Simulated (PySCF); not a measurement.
**C5H11 (2-methylbut-2-yl radical) at 6 levels**

Aim: a comparison of 6 runs (UHF/STO-3G, UHF/3-21G, U-wB97X/6-31G*, UB2PLYP/6-31G*, UB3LYP/6-31G*, USCS-MP2/6-31G*) of C5H11 (2-methylbut-2-yl radical). The job is set up through a Python script.

The calculation is run with PySCF 2.14.0.

2 further runs of the same task are left out: 2 set aside as unsound or not needed.

## (1) The molecule

C5H11 has 16 atoms, charge 0, and is taken as a doublet. SMILES: `CC[C](C)C`. The shape is that of a GFN2-xTB optimisation. This is one conformer, not always the lowest.

Bond lengths: C1–C2 1.542 Å, C2–C3 1.485 Å, C3–C4 1.485 Å, C3–C5 1.485 Å, C1–H6 1.088 Å, C1–H7 1.087 Å, C1–H8 1.087 Å, C2–H9 1.093 Å, C2–H10 1.094 Å, C4–H11 1.098 Å, C4–H12 1.088 Å, C4–H13 1.092 Å, C5–H14 1.089 Å, C5–H15 1.091 Å, C5–H16 1.098 Å. Some angles: C1–C2–C3 112.4°, C2–C3–C4 120.0°, C2–C3–C5 119.9°, C4–C3–C5 118.4°, C1–C2–H9 108.1°, C1–C2–H10 108.1°, C3–C2–H9 110.0°, C3–C2–H10 109.9°, C2–C1–H6 110.3°, C2–C1–H7 110.2°.

## (2) The energy at UHF/STO-3G (run 1)

The input, job.py:

```python
from pyscf import gto

mol = gto.Mole()
mol.atom = [
    ('C', (0.235490, 0.890490, -1.676110)),
    ('C', (1.006310, 0.193150, -0.536840)),
    ('C', (0.106270, -0.305470, 0.533780)),
    ('C', (-0.607280, -1.596830, 0.362910)),
    ('C', (-0.343300, 0.612410, 1.611470)),
    ('H', (0.926070, 1.238390, -2.441430)),
    ('H', (-0.315710, 1.744150, -1.289220)),
    ('H', (-0.469760, 0.198650, -2.130230)),
    ('H', (1.720060, 0.909670, -0.121120)),
    ('H', (1.570220, -0.639070, -0.967960)),
    ('H', (-1.638250, -1.446760, 0.017590)),
    ('H', (-0.102720, -2.230760, -0.362720)),
    ('H', (-0.673650, -2.133640, 1.311580)),
    ('H', (0.403470, 1.378780, 1.811600)),
    ('H', (-0.540070, 0.062480, 2.532720)),
    ('H', (-1.277170, 1.124370, 1.343980)),
]
mol.basis = 'sto-3g'
mol.max_memory = 1860
mol.spin = 1
mol.verbose = 4
mol.build()

hf = mol.UHF()
hf.conv_tol = 1e-10
hf.kernel()
if not hf.converged:
    hf = hf.newton().run(hf.mo_coeff, hf.mo_occ)

e_final = hf.e_tot
print('E(%s) = %.9f' % ('HF', e_final))
```

The run is started by

```bash
$ OMP_NUM_THREADS=1 python job.py
```

What it wrote:

```text
PySCF version 2.14.0

[... 100 lines left out ...]
converged SCF energy = -193.410604653701  <S^2> = 0.76568202  2S+1 = 2.015621
E(HF) = -193.410604654
```

Run time: 0.82 s. Hardware: 1 thread of Arm Neoverse V2, shared host; peak memory 0.12 GiB.

## (3) The energy at UHF/3-21G (run 2)

The input, job.py:

```python
# CC[C](C)C
from pyscf import gto, scf

mol = gto.M(
    atom='''
C      0.445012     1.682782    -3.167389
C      1.901650     0.365001    -1.014481
C      0.200821    -0.577255     1.008698
C     -1.147593    -3.017571     0.685801
C     -0.648743     1.157287     3.045237
H      1.750019     2.340218    -4.613634
H     -0.596605     3.295966    -2.436273
H     -0.887718     0.375394    -4.025551
H      3.250442     1.719027    -0.228884
H      2.967286    -1.207667    -1.829179
H     -3.095844    -2.733980     0.033240
H     -0.194113    -4.215525    -0.685441
H     -1.273014    -4.031995     2.478527
H      0.762448     2.605517     3.423428
H     -1.020584     0.118070     4.786147
H     -2.413502     2.124751     2.539754
''',
    verbose=4,
    charge=0,
    basis='3-21g',
    spin=1,
    unit='bohr',
    max_memory=1860,
)

hf = scf.UHF(mol)
hf.conv_tol = 1e-10
hf.kernel()
if not hf.converged:
    hf = hf.newton().run(hf.mo_coeff, hf.mo_occ)

e_final = hf.e_tot
print('Final energy', e_final)
```

The run is started by

```bash
$ OMP_NUM_THREADS=1 python job.py
```

What it wrote:

```text
PySCF version 2.14.0

[... 104 lines left out ...]
converged SCF energy = -194.625652508455  <S^2> = 0.76600782  2S+1 = 2.0159443
Final energy -194.62565250845532
```

It took 1 s on 1 thread of Arm Neoverse V2, shared host; peak memory 0.12 GiB.

Runs 3 to 4 aren't shown in full; the table further down has their settings and results.

## (4) The energy at UB3LYP/6-31G(d) (spherical functions) (run 5)

The input, calc.py:

```python
from pyscf import gto, dft

molecule = gto.M(
    atom='''
C        0.235490       0.890490      -1.676110
C        1.006310       0.193150      -0.536840
C        0.106270      -0.305470       0.533780
C       -0.607280      -1.596830       0.362910
C       -0.343300       0.612410       1.611470
H        0.926070       1.238390      -2.441430
H       -0.315710       1.744150      -1.289220
H       -0.469760       0.198650      -2.130230
H        1.720060       0.909670      -0.121120
H        1.570220      -0.639070      -0.967960
H       -1.638250      -1.446760       0.017590
H       -0.102720      -2.230760      -0.362720
H       -0.673650      -2.133640       1.311580
H        0.403470       1.378780       1.811600
H       -0.540070       0.062480       2.532720
H       -1.277170       1.124370       1.343980
''',
    max_memory=1860,
    verbose=4,
    spin=1,
    basis='6-31g*',
    charge=0,
)

mf = dft.UKS(molecule, xc='b3lyp')
mf.conv_tol = 1e-10
mf.grids.level = 5
mf.kernel()
if not mf.converged:
    mf = mf.newton().run(mf.mo_coeff, mf.mo_occ)

etot = mf.e_tot
print('E = %.10f Eh' % etot)
```

The run is started by

```bash
$ OMP_NUM_THREADS=1 python calc.py
```

What it wrote:

```text
PySCF version 2.14.0

[... 65 lines left out ...]
WARN: HOMO -0.163133875572032 >= LUMO -0.163133875572031
[... 46 lines left out ...]
converged SCF energy = -197.105794822388  <S^2> = 0.75397718  2S+1 = 2.0039732
E = -197.1057948224 Eh
```

It took 59 s on 1 thread of Arm Neoverse V2, shared host; peak memory 0.5 GiB.

## (5) The energy at USCS-MP2/6-31G(d) (spherical functions) (run 6)

The input, job.py:

```python
from pyscf import gto, mp

mol = gto.Mole()
mol.atom = '''
C      0.235490     0.890490    -1.676110
C      1.006310     0.193150    -0.536840
C      0.106270    -0.305470     0.533780
C     -0.607280    -1.596830     0.362910
C     -0.343300     0.612410     1.611470
H      0.926070     1.238390    -2.441430
H     -0.315710     1.744150    -1.289220
H     -0.469760     0.198650    -2.130230
H      1.720060     0.909670    -0.121120
H      1.570220    -0.639070    -0.967960
H     -1.638250    -1.446760     0.017590
H     -0.102720    -2.230760    -0.362720
H     -0.673650    -2.133640     1.311580
H      0.403470     1.378780     1.811600
H     -0.540070     0.062480     2.532720
H     -1.277170     1.124370     1.343980
'''
mol.spin = 1
mol.basis = '6-31g*'
mol.max_memory = 1860
mol.verbose = 3
mol.build()

calc0 = mol.UHF()
calc0.conv_tol = 1e-10
calc0.kernel()
if not calc0.converged:
    calc0 = calc0.newton().run(calc0.mo_coeff, calc0.mo_occ)

pt = mp.MP2(calc0, frozen=5).run()
etot = calc0.e_tot + 1.2 * pt.e_corr_os + pt.e_corr_ss / 3
print('E = %.10f Eh' % etot)
```

The run is started by

```bash
$ OMP_NUM_THREADS=1 python job.py
```

What it wrote:

```text
converged SCF energy = -195.705606430088  <S^2> = 0.76452905  2S+1 = 2.0144767
E(UMP2) = -196.333901739322  E_corr = -0.628295309234325
E(SCS-UMP2) = -196.331624083831  E_corr = -0.626017653743203
E = -196.3316240838 Eh
```

It took 3.9 s on 1 thread of Arm Neoverse V2, shared host; peak memory 0.25 GiB.

## (6) The series

```
run                                  level  integration grid  frozen core orbitals  energy (Eh)  dipole moment (D) of the reference  HOMO energy (eV)  LUMO energy (eV)  wall time
  1                             UHF/STO-3G                 –                     –  -193.410605                                0.09             -7.15              8.67     0.82 s
  2                              UHF/3-21G                 –                     –  -194.625653                                0.16             -8.15              4.58        1 s
  3   U-wB97X/6-31G* (spherical functions)                 5                     –  -197.049808                                0.15             -6.92              1.99       74 s
  4   UB2PLYP/6-31G* (spherical functions)                 5                     5  -196.830576                                0.11             -5.88              1.50       63 s
  5    UB3LYP/6-31G* (spherical functions)                 5                     –  -197.105795                                0.14             -4.33             -0.54       59 s
  6  USCS-MP2/6-31G* (spherical functions)                 –                     5  -196.331624                                0.08             -8.17              4.50      3.9 s
```

## (7) What came out

```
                                                         quantity          value
                                              run 6: total energy  -196.33162 Eh
                      run 6: dipole moment (Hartree–Fock density)         0.08 D
run 6: HOMO energy (Hartree–Fock orbitals) (highest over α and β)       -8.17 eV
 run 6: LUMO energy (Hartree–Fock orbitals) (lowest over α and β)        4.50 eV
               run 6: correlation energy (5 core orbitals frozen)     -626.0 mEh
                         run 6: ⟨S²⟩ of the reference determinant          0.765
```

Over runs 1, 2, 3, 4, 5 the dipole moment (its size) runs from 0.09 D (UHF/STO-3G) to 0.16 D (UHF/3-21G). Totals of different functionals can't be ranked against each other. In run 1 the basis is minimal, so the values are rough. All runs together took 3.4 min, the longest 74 s.
